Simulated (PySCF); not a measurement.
Structure problem from calculated spectra and properties.

Elements present: C and H. Monoisotopic mass: 68.0626 u.

| Quantity | Value |
| --- | --- |
| Couplings | largest of the computed one-bond spin–spin couplings (means over like bonds): 13C–1H +167.1, 13C–1H +166.0, 13C–1H +165.7, 13C–1H +165.0, 13C–1H +164.9, 13C–1H +132.9 (×3), 13C–13C +107.1, 13C–13C +42.2 Hz [B3LYP/pcJ-1, spin–dipole term left out] |
| Rotational structure | rotational constants A, B, C: 9.295, 4.103, 3.220 GHz [GFN2-xTB] |
| 1H NMR | chemical shifts (computed TMS as zero) by class: 5.85 (1 H), 5.78 (1 H), 1.43 (1 H), 1.21 (1 H), 1.18 (3 H), 0.62 (1 H) ppm [GIAO PBE0/pcSseg-1] |
| 13C NMR | chemical shifts (computed TMS as zero) by class: 146.2 (1 C), 109.3 (1 C), 20.6 (1 C), 14.0 (1 C), 12.1 (1 C) ppm [GIAO PBE0/pcSseg-1] |
| XPS | C1s 290.0, C1s 290.3, C1s 290.5, C1s 290.6, C1s 290.7 eV [ΔSCF SCAN, pcX-2 on the ionised atom, pcseg-1 elsewhere, spin-free X2C] |
| UV, strongest line | among the 8 lowest singlet transitions: S4 at 7.38 eV (168 nm, f = 0.210) [TDDFT PBE0/def2-SVPD] |
| Polarisability | 60.3 au [PBE0/def2-SVPD] |

The electronic properties come from PySCF, for the isolated species, density fitting. Levels stand in brackets. Geometry: GFN2-xTB; no solvent, vibrations or thermal averaging. NMR classes are plain means over equivalent atoms (diastereotopic ones count apart unless rotation or inversion swaps them), as if these changed places fast.

**Question.** Which formula fits the mass and the elements?

**Answer.** C5H8 (calculated 68.0626). No other formula that holds each of these elements comes within 0.0003 u with a fitting electron parity and a possible valence count.

**Question.** Give a SMILES that accounts for the data.

**Answer.** Numbering: `[CH2:1]=[C:2]1[CH2:3][C@@H:4]1[CH3:5]`. Its formula, C5H8, gives 2 degrees of unsaturation: 1 ring and 1 π bond in the structure found. 5 carbons fall into 5 classes; from least to most shielded: fully substituted alkene carbon [C2] (146.2 ppm), terminal =CH2 carbon [C1] (109.3 ppm), methyl carbon [C5] (20.6 ppm), allylic carbon [C4] (14.0 ppm), allylic carbon [C3] (12.1 ppm). Hydrogen classes from least to most shielded: 1 H on a terminal =CH2 carbon, C1 (5.85 ppm), 1 H on a terminal =CH2 carbon, C1 (5.78 ppm), 1 H on an allylic carbon, C4 (1.43 ppm), 1 H on an allylic carbon, C3 (1.21 ppm), 3 H on a methyl carbon, C5 (1.18 ppm, a mean of values up to 1.3 ppm apart in this geometry), 1 H on an allylic carbon, C3 (0.62 ppm). The couplings run between: +167.1 Hz, terminal =CH2 carbon [C1] and its hydrogen; +166.0 Hz, terminal =CH2 carbon [C1] and its hydrogen; +165.7 Hz, allylic carbon [C3] and its hydrogen; +165.0 Hz, allylic carbon [C3] and its hydrogen; +164.9 Hz, allylic carbon [C4] and its hydrogen; +132.9 Hz, methyl carbon [C5] and its hydrogen (with 2 like pairs); +107.1 Hz, terminal =CH2 carbon [C1] and fully substituted alkene carbon [C2]; +42.2 Hz, allylic carbon [C4] and methyl carbon [C5]. The core levels belong to: C1s 290.0 eV, terminal =CH2 carbon [C1]; C1s 290.3 eV, fully substituted alkene carbon [C2]; C1s 290.5 eV, allylic carbon [C3]; C1s 290.6 eV, methyl carbon [C5]; C1s 290.7 eV, allylic carbon [C4]. The hole state at 290.3 eV has ⟨S²⟩ = 0.84 against 0.75, so that value is less sure. The optimised geometry has point group C1 and is an asymmetric top. Structure: `C[C@@H]1C(=C)C1`. Computed isomers that give other values at the same levels: `C=C/C=C/C` (rotational constant A: 28.811 GHz; this holds for the one conformer computed); `C1CC12CC2` (13C chemical shifts (computed TMS as zero) by class: 10.1 (1 C), 9.7 (4 C) ppm); `C1=CCCC1` (core binding energies: C1s 289.9 (×2), C1s 290.4, C1s 290.5 (×2) eV). The assignments are read from this structure; whether some other isomer fits the data as well wasn't checked. The mirror image fits equally.

Timing: 6 timed runs behind this (inputs of 13 atoms) took 9.6 to 32 s of wall time each (median 18 s), on one thread (processor not recorded). Among them: PBE0/pcSseg-1 NMR shielding, 9.6 s; TDDFT PBE0/def2-SVPD, 13 s; B3LYP/pcJ-1 indirect spin-spin coupling, 20 s. This isn't a like-for-like benchmark.
